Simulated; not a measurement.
Input for the program: U-CCSD(T)/cc-pV(T+d)Z on SO, 2S+1 = 3, a point of a bond scan (R = 3.427 Å). Files ending in .json are basis or fitting sets from the Basis Set Exchange.

Input:
```yaml
crystal:
  periodic: [false, false, false]
  atoms:
    - {symbol: S, position_ang: [-0.00000000, -0.00000000, -0.49664829]}
    - {symbol: O, position_ang: [0.00000000, 0.00000000, 2.93022493]}
basis:
  gaussian:
    orbitals: cc-pV_T+d_Z.json
magnetization: {spin_polarized: true, initial_magnetization: 2}
correlation: {method: ccsd_t, electrons: outside_noble_gas}
scf: {omitted_lower_state_checks: [cluster_reference]}
```

It printed:

```
WARN dft: RAYON_NUM_THREADS=2 ignored (pool sized by the plan → 2); use --threads N
Functional definition: HF
these checks for a lower state are left out or cut short: cluster_reference
integrals: 0.06 GiB planned
406 factors; integrals over basis functions are off by at most 6.0e-4 eV
mean field: 0.11 GiB planned
mean field evaluation 1: about -12815.8747 eV, gradient 5.3e1 eV
mean field evaluation 2: about -12815.8765 eV, gradient 5.3e1 eV
mean field evaluation 4: about -12824.4256 eV, gradient 4.2e1 eV
mean field evaluation 8: about -12848.9687 eV, gradient 3.1e0 eV
mean field evaluation 16: about -12849.1139 eV, gradient 1.8e-2 eV
mean field evaluation 32: about -12849.5241 eV, gradient 2.6e0 eV
mean field evaluation 64: about -12851.5268 eV, gradient 1.4e-2 eV
mean field evaluation 96: about -12851.5332 eV, gradient 1.1e-1 eV
mean field evaluation 128: about -12852.0513 eV, gradient 4.6e-1 eV
mean field evaluation 160: about -12849.1139 eV, gradient 3.9e-5 eV
mean field evaluation 192: about -12847.7203 eV, gradient 2.6e1 eV
mean field evaluation 224: about -12852.0462 eV, gradient 2.2e-4 eV
mean field evaluation 256: about -12852.0212 eV, gradient 5.9e-5 eV
mean field evaluation 288: about -12852.0385 eV, gradient 1.5e-1 eV
mean field evaluation 320: about -12852.0225 eV, gradient 2.6e0 eV
mean field evaluation 352: about -12852.0443 eV, gradient 4.1e-1 eV
mean field evaluation 384: about -12852.0345 eV, gradient 7.2e-1 eV
mean field evaluation 416: about -12852.0376 eV, gradient 1.6e-1 eV
mean field evaluation 448: about -12852.0187 eV, gradient 7.0e-1 eV
mean field evaluation 480: about -12852.0273 eV, gradient 3.4e-2 eV
mean field evaluation 512: about -12851.9177 eV, gradient 5.5e0 eV
mean field evaluation 544: about -12852.0516 eV, gradient 6.8e-2 eV
mean field evaluation 576: about -12852.0523 eV, gradient 1.5e-1 eV
mean field evaluation 608: about -12852.0528 eV, gradient 3.4e-2 eV
mean field evaluation 640: about -12852.0342 eV, gradient 8.3e-1 eV
mean field evaluation 672: about -12852.0529 eV, gradient 3.2e-3 eV
mean field evaluation 704: about -12851.9470 eV, gradient 5.5e0 eV
mean field evaluation 736: about -12852.0391 eV, gradient 1.1e-1 eV
mean field evaluation 768: about -12851.5224 eV, gradient 7.3e-1 eV
mean field evaluation 800: about -12852.0498 eV, gradient 5.4e-2 eV
mean field evaluation 832: about -12852.0531 eV, gradient 2.5e-4 eV
mean field evaluation 864: about -12851.5092 eV, gradient 1.2e0 eV
mean field evaluation 896: about -12852.0528 eV, gradient 2.8e-3 eV
mean field evaluation 928: about -12849.1139 eV, gradient 4.7e-2 eV
mean field -12852.05307759 eV, -472.3042391670 hartree, gradient 3.2e-9 eV, S^2 3.038750; 42 other end points of the search recorded, 0 dependent functions left out
6 core orbitals not correlated
reference -12852.05307759 eV, -472.3042391670 hartree; 7, 5 occupied and 56, 58 virtual orbitals, 406 factors
second order -6.92785958 eV of doubles, -0.00000000 eV of singles
coupled cluster: 0.18 GiB planned
cycle   1  -7.78926518 eV  change   -8.6e-1 eV  update   5.9e-2
cycle   2  -8.08352979 eV  change   -2.9e-1 eV  update   2.6e-2
cycle   3  -8.11527430 eV  change   -3.2e-2 eV  update   1.5e-2
cycle   4  -8.12729789 eV  change   -1.2e-2 eV  update   1.2e-2
cycle   5  -8.15519126 eV  change   -2.8e-2 eV  update   9.1e-3
cycle   6  -8.16392402 eV  change   -8.7e-3 eV  update   3.6e-3
cycle   7  -8.16575210 eV  change   -1.8e-3 eV  update   1.6e-3
cycle   8  -8.16654970 eV  change   -8.0e-4 eV  update   6.6e-4
cycle   9  -8.16652118 eV  change    2.9e-5 eV  update   3.3e-4
cycle  10  -8.16641925 eV  change    1.0e-4 eV  update   1.9e-4
cycle  11  -8.16642856 eV  change   -9.3e-6 eV  update   1.4e-4
cycle  12  -8.16642484 eV  change    3.7e-6 eV  update   1.1e-4
cycle  13  -8.16647497 eV  change   -5.0e-5 eV  update   7.5e-5
cycle  14  -8.16647098 eV  change    4.0e-6 eV  update   4.8e-5
cycle  15  -8.16646074 eV  change    1.0e-5 eV  update   3.7e-5
cycle  16  -8.16645005 eV  change    1.1e-5 eV  update   3.0e-5
cycle  17  -8.16644823 eV  change    1.8e-6 eV  update   2.4e-5
cycle  18  -8.16644885 eV  change   -6.1e-7 eV  update   2.2e-5
cycle  19  -8.16644992 eV  change   -1.1e-6 eV  update   2.0e-5
cycle  20  -8.16645043 eV  change   -5.1e-7 eV  update   1.9e-5
cycle  21  -8.16645159 eV  change   -1.2e-6 eV  update   1.8e-5
cycle  22  -8.16645236 eV  change   -7.7e-7 eV  update   1.7e-5
cycle  23  -8.16645247 eV  change   -1.1e-7 eV  update   1.6e-5
cycle  24  -8.16645269 eV  change   -2.2e-7 eV  update   1.6e-5
cycle  25  -8.16645300 eV  change   -3.1e-7 eV  update   1.6e-5
cycle  26  -8.16645307 eV  change   -7.3e-8 eV  update   1.5e-5
cycle  27  -8.16645293 eV  change    1.5e-7 eV  update   1.5e-5
cycle  28  -8.16645274 eV  change    1.9e-7 eV  update   1.5e-5
coupled cluster: 0.18 GiB planned
perturbative correction -0.27930411 eV, -0.0102642367 hartree
WARN: the results are in doubt because among natural orbitals full CI differs from the method by -0.281 eV
Total energy: -12860.49883444 eV, -472.6146150065 hartree
In doubt: among natural orbitals full CI differs from the method by -0.281 eV
Checks for a lower state left out: cluster_reference
```

The calculation finished and met its thresholds. Its determinant has ⟨S²⟩ = 3.04, a mixture of spin states.

Warnings raised: large difference.

Cost: about 16 core-seconds (a rough figure).
